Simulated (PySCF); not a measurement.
# Electric properties by functional and basis

Species: 2-methoxyethanol, C₃H₈O₂.
Atom-mapped SMILES: `[CH3:1][O:2][CH2:3][CH2:4][OH:5]` (hydrogens: H6, H7, H8 on C1; H9, H10 on C3; H11, H12 on C4; H13 on O5)

PySCF, dipoles from the SCF density, polarisabilities from static response with core orbitals frozen. One conformer (not necessarily the lowest) at the PBE0-D3(BJ)/def2-SVP geometry, without solvent, vibrations or thermal averaging.

The anisotropy is √(½[(α1 − α2)² + (α2 − α3)² + (α3 − α1)²]).

```json
{"level": "CAM-B3LYP/def2-SVPD", "μ (D)": "2.593", "α (au)": "49.39", "anisotropy (au)": "9.94"}
{"level": "wB97X-D/def2-SVPD", "μ (D)": "2.542", "α (au)": "49.18", "anisotropy (au)": "9.83"}
{"level": "LC-wPBE/def2-SVPD", "μ (D)": "2.621", "α (au)": "48.08", "anisotropy (au)": "9.55"}
{"level": "PBE0/6-31G*", "μ (D)": "2.403", "α (au)": "40.33", "anisotropy (au)": "9.41"}
{"level": "PBE0/6-31+G*", "μ (D)": "2.635", "α (au)": "45.66", "anisotropy (au)": "8.78"}
{"level": "PBE0/def2-SVP", "μ (D)": "2.391", "α (au)": "41.42", "anisotropy (au)": "9.56"}
{"level": "PBE0/aug-cc-pVDZ", "μ (D)": "2.364", "α (au)": "50.91", "anisotropy (au)": "10.97"}
{"level": "PBE0/def2-TZVP", "μ (D)": "2.343", "α (au)": "47.40", "anisotropy (au)": "10.12"}
{"level": "PBE0/def2-TZVPD", "μ (D)": "2.363", "α (au)": "50.81", "anisotropy (au)": "10.83"}
```

The dipole runs from 2.34 D (PBE0/def2-TZVP) to 2.64 D (PBE0/6-31+G*). No reference polarisability is at hand; against PBE0 in the largest diffuse basis at hand (def2-TZVPD) the other PBE0 rows deviate by 6-31G* -21%, 6-31+G* -10%, def2-SVP -18%, aug-cc-pVDZ 0%, def2-TZVP -7%. With PBE0 the polarisability is 43.05 au without diffuse functions (mean of 6-31G*, def2-SVP and def2-TZVP) and 49.13 au with them (mean of 6-31+G*, aug-cc-pVDZ and def2-TZVPD).

Time and hardware: 9 timed runs behind this (inputs of 13 atoms) needed 13 s to 3.3 min of wall time each (median 40 s), on one thread of Arm Neoverse N1 (where recorded). For example: TDDFT PBE0/6-31G*, 13 s; TDDFT PBE0/def2-SVP, 17 s; TDDFT PBE0/aug-cc-pVDZ, 34 s; TDDFT PBE0/def2-TZVPD, 60 s; TDDFT CAM-B3LYP/def2-SVPD, 61 s; TDDFT LC-wPBE/def2-SVPD, 3.3 min. This isn't a like-for-like benchmark. Some hosts were shared with other jobs, which can slow a run.
